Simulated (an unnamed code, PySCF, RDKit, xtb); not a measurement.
# Solving C5H9F, step by step

Only the formula C5H9F is given. Aim: find the structure of lowest free energy at 298.15 K, then its properties.

Plan: many cheap relaxations first (GFN2-xTB), then density-functional screening, relaxation at B3LYP/6-31G*, vibrations and a final energy. The numbers are computed, not measured.

4 further runs of the same task are left out: 4 set aside as unsound or not needed.

### Step 1. Candidates

A program enumerates the bonding patterns with one Lewis structure each (two rings at most, one unusual centre or charged pair), with their diastereomers. O–O, O–halogen and N–halogen bonds and N–N–N chains are not drawn. That gives 101 candidates.

c016 CC[C][C@H](C)F (triplet); c027 C[C@@H]1[C@H](C)[C@H]1F; c034 [CH]C(C)CCF; c048 C[C@@H]1C[C@@H]1CF; c052 C[C@@H]1C(F)[C@H]1C; c054 C/C=C(/C)CF; c068 C/C=C(\C)CF; c071 C/C=C(\F)CC; c076 C=CC(C)(C)F; c078 C/C=C\CCF; c103 [CH][C@H](F)C(C)C; c139 [CH]C(C)(C)CF; c162 [CH][C@H](F)C(C)C (triplet); c166 C[C@H]1CC[C@@H]1F; c167 [CH][C@H](CC)CF; c175 CC[C][C@H](C)F; c181 [CH]CCCCF; c188 C[C]C(C)(C)F; c190 C[C][C@H](C)CF; c196 CC1(CF)CC1; c220 [CH][C@H](F)CCC; c223 CCC[C]CF; c224 [CH]C(C)(C)CF (triplet); c233 [CH]CC(C)(C)F (triplet); c263 C[C]C(F)CC (triplet); c267 CC/C=C(/C)F; c275 FCCC1CC1; c283 CCC1(F)CC1; c284 [CH]C(C)(F)CC (triplet); c289 [CH][C@H](CC)CF (triplet); c292 C=C(CC)CF; c299 [CH]CC(C)(C)F; c301 CC(C)(C)[C]F; c311 C/C=C(/F)CC; c338 CC[C@H](C)[C]F (triplet); c350 C[C]CCCF (triplet); c373 C/C=C\[C@H](C)F; c376 C[C]C[C@H](C)F; c380 FC1CCCC1; c391 CC1(C)C[C@@H]1F; and 61 more.

Candidates are built by distance geometry, with a force field where one applies, in up to four conformers (letters a to d).

### Step 2. Search with GFN2-xTB

All 183 starts are relaxed the same way. One of them, c162b (enumerated, embedded by distance geometry and MMFF94), in full:

Contents of start.xyz:

```xyz
15
c162b
C      0.717954     2.450707    -1.024200
C      0.973293     1.046790    -0.686659
C     -0.259082     0.208427    -0.350563
C      0.115607    -1.282594    -0.191255
C     -0.935273     0.712541     0.932442
F      1.565661     0.479902    -1.822864
H      0.511491     3.395897    -1.258227
H      1.686216     0.927685     0.148683
H     -0.977212     0.284530    -1.164172
H      0.844651    -1.423776     0.646702
H      0.542019    -1.662565    -1.094582
H     -0.815529    -1.857318     0.017333
H     -0.244503     0.681154     1.788322
H     -1.298373     1.751201     0.804148
H     -1.820814     0.150434     1.168556
```

Run with:

```bash
$ xtb start.xyz --gfn 2 --opt --uhf 2
```

The log of the run, cut to the lines that bear on the results:

```text
* xtb version 6.7.1
[...]
          :  # basis functions                  33          :
[...]
          :  # electrons                        36          :
[...]
          :  Hamiltonian                  GFN2-xTB          :
[...]
          :  net charge                          0          :
          :  unpaired electrons                  2          :
[...]
   *** convergence criteria satisfied after 10 iterations ***
[...]
   *** GEOMETRY OPTIMIZATION CONVERGED AFTER 21 ITERATIONS ***
[...]
   *** convergence criteria satisfied after 3 iterations ***
[...]
         ::                     SUMMARY                     ::
         :::::::::::::::::::::::::::::::::::::::::::::::::::::
         :: total energy             -19.841841214264 Eh    ::
         :: gradient norm              0.000835087210 Eh/a0 ::
         :: HOMO-LUMO gap              9.321356749291 eV    ::
         ::.................................................::
         :: SCC energy               -20.067385583246 Eh    ::
         :: -> isotropic ES            0.018241487009 Eh    ::
         :: -> anisotropic ES          0.001493363210 Eh    ::
         :: -> anisotropic XC          0.006407418941 Eh    ::
         :: -> dispersion             -0.008239329343 Eh    ::
         :: repulsion energy           0.225544368982 Eh    ::
         :: add. restraining           0.000000000000 Eh    ::
         :: total charge               0.000000000000 e     ::
         :::::::::::::::::::::::::::::::::::::::::::::::::::::
[...]
        19        1.0000           -0.3325519              -9.0492 (HOMO)
        20                          0.0100017               0.2722 (LUMO)
[...]
          | TOTAL ENERGY              -19.841841214264 Eh   |
          | GRADIENT NORM               0.000835087210 Eh/α |
          | HOMO-LUMO GAP               9.321356749291 eV   |
           -------------------------------------------------
[...]
```

### Step 3. The minima found

183 of the 183 relaxations converged; 10 ended on a minimum already found. 173 distinct structures remain, the lowest 22 here:

| label | start | SMILES after | spin | energy (kcal/mol) | note |
| --- | --- | --- | --- | --- | --- |
| c380b | drawn | FC1CCCC1 | singlet | 0.0 |  |
| c380a | drawn | FC1CCCC1 | singlet | 0.2 |  |
| c850b | drawn | CC1(F)CCC1 | singlet | 11.8 |  |
| c166a | drawn | C[C@H]1CC[C@@H]1F | singlet | 13.1 |  |
| c713a | drawn | C[C@H]1C[C@@H](F)C1 | singlet | 13.1 |  |
| c761b | drawn | C[C@H]1C[C@H](F)C1 | singlet | 13.4 |  |
| c663a | drawn | C[C@@H]1CC[C@@H]1F | singlet | 14.4 |  |
| c692a | drawn | FCC1CCC1 | singlet | 16.8 |  |
| c692b | drawn | FCC1CCC1 | singlet | 17.0 |  |
| c722a | drawn | CC(C)=C(C)F | singlet | 19.1 |  |
| c681b | drawn | C[C@@H]1C[C@@]1(C)F | singlet | 20.3 | bonds changed |
| c936a | drawn | C[C@@H]1C[C@]1(C)F | singlet | 20.5 |  |
| c391a | drawn | CC1(C)C[C@@H]1F | singlet | 20.7 |  |
| c472a | drawn | C[C@H](F)C1CC1 | singlet | 21.5 |  |
| c052a | drawn | C[C@@H]1C(F)[C@H]1C | singlet | 21.5 |  |
| c027a | drawn | C[C@@H]1[C@H](C)[C@H]1F | singlet | 21.7 |  |
| c267a | drawn | CC/C=C(/C)F | singlet | 21.7 |  |
| c196a | drawn | CC1(CF)CC1 | singlet | 21.8 |  |
| c681a | drawn | CCC1(F)CC1 | singlet | 22.0 | bonds changed |
| c752a | drawn | CC/C=C(\C)F | singlet | 22.0 |  |
| c071a | drawn | C/C=C(\F)CC | singlet | 22.0 |  |
| c311a | drawn | C/C=C(/F)CC | singlet | 22.1 |  |

GFN2-xTB has no spin polarisation, so it can't rank spin states and is rough for open shells.

### Step 4. Screening with a density functional

A choice of the minima (the low ones first, few conformers of a pattern, up to a cap) and the lowest that fell apart get a single point at r2SCAN-D4/def2-SVP on the tight-binding geometry, and one at HF/STO-3G for comparison. The lowest singlets are also tried as triplets at the same geometry (label ending in t). Within 25 kcal/mol but not screened, among others: c267a, c196a, c681a, c752a, c071a, c311a, c071b, c464a, c196b, c472b and 30 more. The first, c380b:

Contents of input.yaml:

```yaml
crystal:
  periodic: [false, false, false]
  atoms:
    - symbol: C
      position_ang: [-0.664443, 0.741727, -0.657056]
    - symbol: C
      position_ang: [-0.192711, 1.124162, 0.742747]
    - symbol: C
      position_ang: [1.179571, 0.454724, 0.867180]
    - symbol: C
      position_ang: [1.685086, 0.237007, -0.575174]
    - symbol: C
      position_ang: [0.607336, 0.816403, -1.495327]
    - symbol: F
      position_ang: [-1.632691, 1.606362, -1.121001]
    - symbol: H
      position_ang: [-1.113321, -0.258410, -0.681010]
    - symbol: H
      position_ang: [-0.888194, 0.810469, 1.518895]
    - symbol: H
      position_ang: [-0.101749, 2.210728, 0.782109]
    - symbol: H
      position_ang: [1.087305, -0.501841, 1.381533]
    - symbol: H
      position_ang: [1.864800, 1.073691, 1.444153]
    - symbol: H
      position_ang: [1.811382, -0.827752, -0.771297]
    - symbol: H
      position_ang: [2.646140, 0.719964, -0.743466]
    - symbol: H
      position_ang: [0.805605, 1.866425, -1.715238]
    - symbol: H
      position_ang: [0.522043, 0.278107, -2.437305]
basis:
  gaussian:
    orbitals: def2-SVP
hamiltonian:
  xc: r2scan
  dispersion: d4
magnetization:
  spin_polarized: false
  initial_magnetization: 0
scf:
  lower_state_search: off
```

Run with:

```bash
$ dft run input.yaml --threads 2 --pin off --max-ram 4350MiB --events-out events.jsonl --progress --plain --runs-dir runs
```

The log of the run, cut to the lines that bear on the results:

```text
Warning: RAYON_NUM_THREADS=2 ignored (pool sized by the plan → 2); use --threads N
Functional definition: r2SCAN
  name "r2SCAN"
[...]
1460 factors; their error is unknown
[...]
mean field -8038.32270846 eV, -295.4029109649 hartree, gradient 9.3e-6 eV, S^2 0.000000; 0 other end points of the search recorded, 0 dependent functions left out
reference -8038.32271845 eV, -295.4029113321 hartree; 24, 24 occupied and 105, 105 virtual orbitals, 1460 factors
Total energy: -8038.39987172 eV, -295.4057466624 hartree
Checks for a lower state left out: stability, starts, cluster_reference, orbital_swaps, neighbouring_geometries, increment
```

It took 5.1 s on 2 threads of Intel Xeon at 2.50GHz (Skylake/Cascade Lake), shared host.

Relative energies in kcal/mol, each column from its lowest structure that stays in one piece:

```
 label                   SMILES     spin  GFN2-xTB  HF/STO-3G  r2SCAN-D4/def2-SVP
 c380a                 FC1CCCC1  singlet       0.2        0.0                 0.0
 c380b                 FC1CCCC1  singlet       0.0        0.0                 1.0
 c722a              CC(C)=C(C)F  singlet      19.1       35.3                10.2
 c850b               CC1(F)CCC1  singlet      11.8       19.1                14.3
 c936a       C[C@@H]1C[C@]1(C)F  singlet      20.5       36.3                17.3
 c166a        C[C@H]1CC[C@@H]1F  singlet      13.1       20.6                17.9
 c713a      C[C@H]1C[C@@H](F)C1  singlet      13.1       20.8                18.0
 c663a       C[C@@H]1CC[C@@H]1F  singlet      14.4       21.4                18.0
 c681b      C[C@@H]1C[C@@]1(C)F  singlet      20.3       37.2                18.3
 c472a           C[C@H](F)C1CC1  singlet      21.5       40.5                19.0
 c761b       C[C@H]1C[C@H](F)C1  singlet      13.4       21.4                19.0
 c391a          CC1(C)C[C@@H]1F  singlet      20.7       38.3                20.3
 c052a      C[C@@H]1C(F)[C@H]1C  singlet      21.5       38.0                21.2
 c692b                 FCC1CCC1  singlet      17.0       25.7                21.9
 c027a  C[C@@H]1[C@H](C)[C@H]1F  singlet      21.7       38.8                22.3
 c692a                 FCC1CCC1  singlet      16.8       26.5                24.0
c722at              CC(C)=C(C)F  triplet         –          –               106.1
c380at                 FC1CCCC1  triplet         –          –               191.0
```

### Step 5. Third filter: density-functional geometries

6 candidates are relaxed at B3LYP/6-31G* (chosen among the lowest in one piece). The first, c380a:

Contents of input.yaml:

```yaml
crystal:
  periodic: [false, false, false]
  atoms:
    - {symbol: C, position_ang: [-0.481904, 0.575918, -1.287316]}
    - {symbol: C, position_ang: [0.573796, 1.445984, -0.615870]}
    - {symbol: C, position_ang: [1.097997, 0.594061, 0.547648]}
    - {symbol: C, position_ang: [-0.003832, -0.438875, 0.859031]}
    - {symbol: C, position_ang: [-1.143251, -0.164258, -0.131011]}
    - {symbol: F, position_ang: [0.125086, -0.328178, -2.140948]}
    - {symbol: H, position_ang: [-1.185577, 1.138762, -1.910093]}
    - {symbol: H, position_ang: [0.093480, 2.353981, -0.251341]}
    - {symbol: H, position_ang: [1.360024, 1.723967, -1.315555]}
    - {symbol: H, position_ang: [1.326700, 1.213560, 1.413493]}
    - {symbol: H, position_ang: [2.013837, 0.084737, 0.250668]}
    - {symbol: H, position_ang: [0.378741, -1.448118, 0.712978]}
    - {symbol: H, position_ang: [-0.352455, -0.360235, 1.887547]}
    - {symbol: H, position_ang: [-1.897492, 0.486706, 0.310885]}
    - {symbol: H, position_ang: [-1.627311, -1.077793, -0.471947]}
basis:
  gaussian:
    orbitals: 6-31G_st_-spherical.json
hamiltonian:
  xc: {name: B3LYP}
scf:
  lower_state_search: off
relax:
  f_tol: 0.003
```

The basis set 6-31G* is read from a file made from the Basis Set Exchange's data (not shown).

Run with:

```bash
$ dft run input.yaml --threads 2 --pin off --max-ram 4350MiB --events-out events.jsonl --progress --plain --runs-dir runs
```

The log of the run, cut to the lines that bear on the results:

```text
Warning: RAYON_NUM_THREADS=2 ignored (pool sized by the plan → 2); use --threads N
[...]
Functional definition: B3LYP
  name "B3LYP"
[...]
1275 factors; integrals over basis functions are off by at most 3.4e-4 eV
[...]
mean field -8048.72482697 eV, -295.7851817696 hartree, gradient 2.1e-6 eV, S^2 0.000000; 0 other end points of the search recorded, 0 dependent functions left out
[...]
Atom 11 at     0.371792    -1.466623     0.696083 Å, force     0.000137    -0.000011     0.000229 eV/Å
Atom 12 at    -0.342769    -0.397715     1.896785 Å, force    -0.000140    -0.000130    -0.000319 eV/Å
Atom 13 at    -1.894465     0.527294     0.320051 Å, force     0.000025     0.000258    -0.000088 eV/Å
Atom 14 at    -1.692248    -1.043394    -0.469077 Å, force    -0.000246    -0.000055     0.000109 eV/Å
Dipole moment:    -0.129284     0.208104     0.233428 e Å
Checks for a lower state left out: stability, starts, cluster_reference, orbital_swaps, neighbouring_geometries, increment
```

It took 48 s on 2 threads of Intel Xeon at 2.50GHz (Skylake/Cascade Lake), shared host.

Energy change by step (eV): 0.0000, -0.0346, -0.0401, -0.0412, -0.0413, -0.0414, -0.0414.

After the run. Bond lengths: C1–C2 1.526 Å, C2–C3 1.549 Å, C3–C4 1.561 Å, C1–C5 1.526 Å, C4–C5 1.549 Å, C1–F6 1.405 Å, C1–H7 1.096 Å, C2–H8 1.098 Å, C2–H9 1.094 Å, C3–H10 1.095 Å, C3–H11 1.094 Å, C4–H12 1.094 Å, C4–H13 1.095 Å, C5–H14 1.098 Å, C5–H15 1.094 Å. Some angles: C1–C2–C3 104.3°, C2–C1–C5 104.0°, C2–C1–F6 108.4°, C5–C1–F6 108.4°, C2–C3–C4 105.8°, C3–C4–C5 105.8°, C1–C5–C4 104.3°, C1–C2–H8 108.7°, C1–C2–H9 111.6°, C3–C2–H8 110.9°.

### Step 6. After refinement

```csv
label,spin,r2SCAN-D4/def2-SVP (kcal/mol),"B3LYP/6-31G*, relaxed (kcal/mol)",time
c380a,singlet,0.0,0.0,48 s
c380b,singlet,1.0,1.0,38 s
c722a,singlet,10.2,7.0,82 s
c850b,singlet,14.3,13.5,50 s
c166a,singlet,17.9,16.2,60 s
c936a,singlet,17.3,18.4,42 s
```

c380a: Bond lengths: C1–C2 1.526 Å, C2–C3 1.549 Å, C3–C4 1.561 Å, C1–C5 1.526 Å, C4–C5 1.549 Å, C1–F6 1.405 Å, C1–H7 1.096 Å, C2–H8 1.098 Å, C2–H9 1.094 Å, C3–H10 1.095 Å, C3–H11 1.094 Å, C4–H12 1.094 Å, C4–H13 1.095 Å, C5–H14 1.098 Å, C5–H15 1.094 Å. Some angles: C1–C2–C3 104.3°, C2–C1–C5 104.0°, C2–C1–F6 108.4°, C5–C1–F6 108.4°, C2–C3–C4 105.8°, C3–C4–C5 105.8°, C1–C5–C4 104.3°, C1–C2–H8 108.7°, C1–C2–H9 111.6°, C3–C2–H8 110.9°.

c380b: Bond lengths: C1–C2 1.530 Å, C2–C3 1.546 Å, C3–C4 1.565 Å, C1–C5 1.529 Å, C4–C5 1.544 Å, C1–F6 1.393 Å, C1–H7 1.099 Å, C2–H8 1.095 Å, C2–H9 1.097 Å, C3–H10 1.096 Å, C3–H11 1.094 Å, C4–H12 1.096 Å, C4–H13 1.094 Å, C5–H14 1.097 Å, C5–H15 1.095 Å. Some angles: C1–C2–C3 104.0°, C2–C1–C5 103.8°, C2–C1–F6 112.0°, C5–C1–F6 112.1°, C2–C3–C4 105.8°, C3–C4–C5 105.8°, C1–C5–C4 103.8°, C1–C2–H8 113.1°, C1–C2–H9 107.4°, C3–C2–H8 113.6°.

c722a: Bond lengths: C1–C2 1.508 Å, C2–C3 1.509 Å, C2–C4 1.338 Å, C4–C5 1.494 Å, C4–F6 1.370 Å, C1–H7 1.099 Å, C1–H8 1.099 Å, C1–H9 1.092 Å, C3–H10 1.091 Å, C3–H11 1.099 Å, C3–H12 1.099 Å, C5–H13 1.097 Å, C5–H14 1.091 Å, C5–H15 1.097 Å. Some angles: C1–C2–C3 115.5°, C1–C2–C4 123.2°, C3–C2–C4 121.2°, C2–C4–C5 131.4°, C2–C4–F6 118.7°, C5–C4–F6 109.9°, C2–C1–H7 110.5°, C2–C1–H8 110.5°, C2–C1–H9 113.7°, C2–C3–H10 112.0°.

c850b: Bond lengths: C1–C2 1.518 Å, C2–C3 1.548 Å, C3–C4 1.554 Å, C2–C5 1.548 Å, C4–C5 1.554 Å, C2–F6 1.396 Å, C1–H7 1.096 Å, C1–H8 1.096 Å, C1–H9 1.096 Å, C3–H10 1.094 Å, C3–H11 1.095 Å, C4–H12 1.094 Å, C4–H13 1.093 Å, C5–H14 1.095 Å, C5–H15 1.094 Å. Some angles: C1–C2–C3 115.6°, C1–C2–C5 115.6°, C1–C2–F6 107.6°, C3–C2–C5 89.1°, C3–C2–F6 114.2°, C5–C2–F6 114.2°, C2–C3–C4 88.4°, C3–C4–C5 88.6°, C2–C5–C4 88.4°, C2–C1–H7 110.2°.

### Step 7. Are they minima? Harmonic frequencies

The lowest few in one piece go on as finalists (c850b, c166a, c936a drop out). Harmonic vibrations at B3LYP/6-31G* test each finalist and give the zero-point energy and the thermal terms. The first, c380a:

Contents of input.yaml:

```yaml
crystal:
  periodic: [false, false, false]
  atoms:
    - {symbol: C, position_ang: [-0.478470, 0.570400, -1.293274]}
    - {symbol: C, position_ang: [0.559606, 1.461295, -0.616859]}
    - {symbol: C, position_ang: [1.110308, 0.593607, 0.541882]}
    - {symbol: C, position_ang: [-0.005267, -0.452092, 0.856987]}
    - {symbol: C, position_ang: [-1.158191, -0.149580, -0.132042]}
    - {symbol: F, position_ang: [0.195564, -0.383425, -2.074368]}
    - {symbol: H, position_ang: [-1.167101, 1.104666, -1.957997]}
    - {symbol: H, position_ang: [0.057204, 2.357382, -0.230503]}
    - {symbol: H, position_ang: [1.329239, 1.790374, -1.321903]}
    - {symbol: H, position_ang: [1.365773, 1.203069, 1.414429]}
    - {symbol: H, position_ang: [2.026866, 0.084960, 0.227974]}
    - {symbol: H, position_ang: [0.371792, -1.466623, 0.696083]}
    - {symbol: H, position_ang: [-0.342769, -0.397715, 1.896785]}
    - {symbol: H, position_ang: [-1.894465, 0.527294, 0.320051]}
    - {symbol: H, position_ang: [-1.692248, -1.043394, -0.469077]}
basis:
  gaussian:
    orbitals: 6-31G_st_-spherical.json
hamiltonian:
  xc: {name: B3LYP}
scf:
  lower_state_search: off
phonons: {}
```

The basis set 6-31G* is read from a file made from the Basis Set Exchange's data (not shown).

Run with:

```bash
$ dft run input.yaml --threads 2 --pin off --max-ram 4350MiB --events-out events.jsonl --progress --plain --runs-dir runs
```

The log of the run, cut to the lines that bear on the results:

```text
Warning: RAYON_NUM_THREADS=2 ignored (pool sized by the plan → 2); use --threads N
Functional definition: B3LYP
  name "B3LYP"
[...]
1277 factors; integrals over basis functions are off by at most 3.5e-4 eV
[...]
mean field -8048.76623400 eV, -295.7867034497 hartree, gradient 2.6e-6 eV, S^2 0.000000; 0 other end points of the search recorded, 0 dependent functions left out
[...]
reference -8048.76643039 eV, -295.7867106670 hartree; 24, 24 occupied and 78, 78 virtual orbitals, 1277 factors
[...]
WARN: phonons: modes at or below zero, which the zero-point energy, F, S and C_V leave out: 1, the lowest at -63.14 cm⁻¹. A minimum has none, and a first-order saddle one
[...]
Atom 11 at     0.371792    -1.466623     0.696083 Å, force     0.000160    -0.000007     0.000248 eV/Å
Atom 12 at    -0.342769    -0.397715     1.896785 Å, force    -0.000138    -0.000124    -0.000305 eV/Å
Atom 13 at    -1.894465     0.527294     0.320051 Å, force     0.000058     0.000264    -0.000086 eV/Å
Atom 14 at    -1.692248    -1.043394    -0.469077 Å, force    -0.000246    -0.000053     0.000115 eV/Å
Dipole moment:    -0.129284     0.208104     0.233429 e Å
[...]
Checks for a lower state left out: stability, starts, cluster_reference, orbital_swaps, neighbouring_geometries, increment
```

Run time: 9.1 min. Hardware: 2 threads of Intel Xeon at 2.50GHz (Skylake/Cascade Lake), shared host.

[end of part 1 of 3]
